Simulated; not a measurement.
## Reading a saddle point

A first-order saddle point of CH$_{6}$Si, closed shell, PBE0-D4/def2-TZVP, with one imaginary mode of 1045i cm⁻¹:

```
8
angstrom
Si -1.0024 -0.1660 0.1031
C 0.6659 0.7093 0.3151
H -0.8566 -1.6813 0.3095
H -0.2832 -1.4920 -0.5962
H -1.5233 -0.0423 -1.2887
H 1.3027 0.1216 0.9803
H 0.5018 1.6745 0.7989
H 1.1952 0.8762 -0.6221
```

Computed with an electronic-structure code (basis: def2-TZVPP and def2-QZVPP); correlated methods freeze the cores. Extrapolation: Hartree–Fock as exp(−7.88 √X), correlation as X^−2.97.

Which contacts change along the imaginary mode, and what lies on either side? (A judgement: the text doesn't fix the answer.)

Computed: The step is CH₄Si ([CH3][SiH]) + H₂ → CH₆Si ([CH3][SiH3]), with the molecules in contact on both sides. Shortening one way: Si1–H3, Si1–H4; lengthening the same way: H3–H4.
```csv
pair,one side (Å),saddle (Å),other side (Å)
Si1–H3,1.79,1.54,1.49
Si1–H4,1.88,1.66,1.49
H3–H4,0.81,1.09,2.41
```

Which side is lower, and how far does the saddle lie above each? (To be estimated.)

The calculation gives: The side with Si1–H3, Si1–H4 short is lower by 2.514 eV; the saddle lies 2.774 eV above it and 0.260 eV above the other (CCSD(T) at an estimated basis limit (MP2 extrapolated from triple and quadruple zeta, plus CCSD(T) − MP2 in triple zeta); electronic energies).

No T1 diagnostic of these runs exceeds 0.013. The restricted Hartree–Fock reference is unstable towards an unrestricted one at one or more of these structures.

Losses and insertions of silylenes and their heavier kin drive the gas-phase chemistry of silicon and germanium vapour deposition.

Labels in which every atom is bracketed show which atoms are joined, not bond orders.

For scale, one of the runs: CCSD(T)/def2-TZVPP, 157 basis functions, launched by `dft run in.yaml --threads 2 --pin off --events-out ev --progress --plain --max-ram 4352MiB`. The run took 9.5 s on 2 CPU threads of an Arm Neoverse V1 (shared host), with 1 GiB of host memory at its peak.
